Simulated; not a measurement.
## Polycrystal shear modulus of rock-salt TiN at several levels of theory

No measured value is used here.

```json
[
 {"level (code)": "LDA", "value (GPa)": "215", "cell (Å³/atom)": "9.08"},
 {"level (code)": "BLYP", "value (GPa)": "173", "cell (Å³/atom)": "9.90"},
 {"level (code)": "PBE", "value (GPa)": "188", "cell (Å³/atom)": "9.58"},
 {"level (code)": "RPBE", "value (GPa)": "179", "cell (Å³/atom)": "9.76"},
 {"level (code)": "PBE-D3(BJ)", "value (GPa)": "203", "cell (Å³/atom)": "9.30"},
 {"level (code)": "r²SCAN", "value (GPa)": "203", "cell (Å³/atom)": "9.48"},
 {"level (code)": "r²SCAN+rVV10", "value (GPa)": "206", "cell (Å³/atom)": "9.43"},
 {"level (code)": "HSE06", "value (GPa)": "206", "cell (Å³/atom)": "9.31"}
]
```

The crystal itself was run without spin with LDA, BLYP, PBE, RPBE, PBE-D3(BJ), r²SCAN, r²SCAN+rVV10, HSE06; a magnetic state was not tried in these runs. PBE-D3(BJ): the dispersion coefficients are held fixed in the derivatives. HSE06: hybrids on metals are sensitive to the k mesh. HSE06: the run warned that the count of filled bands differs between k points. Each level is taken at its own relaxed cell. Cutoffs and k meshes differ between the levels. The program's density-functional and Hartree–Fock values are scalar-relativistic unless marked +SOC, with PAW data made under PBE.

The program is an electronic-structure code.
